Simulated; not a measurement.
Frontier orbitals of `CN(C)CF`.

```xyz
13

C     0.128   -0.602    1.253
N     0.376    0.121    0.025
C    -0.402    1.334   -0.092
C     0.433   -0.665   -1.127
F    -0.808   -1.247   -1.477
H     0.783   -1.474    1.304
H     0.351    0.042    2.106
H    -0.912   -0.947    1.345
H    -0.129    1.857   -1.010
H    -0.182    1.991    0.753
H    -1.486    1.149   -0.110
H     0.727   -0.057   -1.986
H     1.122   -1.500   -0.984
```

The species carries charge 0 and has multiplicity 1. Geometry: relaxed with PBE0-D4/def2-TZVP. It is one conformer, not always the lowest. Basis def2-TZVPP, the Gaussian-basis code of the program.

```tsv
functional	HOMO (eV)	LUMO (eV)	gap (eV)
LDA (SPW92)	-5.55	0.24	5.79
PBE	-5.43	0.42	5.85
BLYP	-5.34	0.40	5.74
r2SCAN	-5.68	1.17	6.85
PBE0	-6.81	1.23	8.04
r2SCAN0	-7.00	1.74	8.74
HSE06 (plane-wave form)	-6.41	0.87	7.28
ωB97M-V	-9.15	2.69	11.84
```

Against PBE, PBE0 changes HOMO and LUMO by −1.38 and +0.81 eV, ωB97M-V by −3.72 and +2.26 eV. A gap of 5.86 eV thus becomes 11.84 eV for the same molecule, so an orbital gap means little without its functional. A positive LUMO is unbound and depends on the basis.

Wall-clock times of runs on this molecule (13 atoms): PBE0-D4/def2-TZVPP single point, 2.2 s; B97M-V/def2-TZVPP single point, 8 s; wB97M-V/def2-TZVPP single point, 9 s; PBE0-D4/def2-TZVP relaxation, 17 s; PBE0-D4/def2-TZVP vibrational analysis, 2.2 min. They ran on 4 threads of Arm Neoverse V2. The hosts were shared with other jobs. The program was a development build.
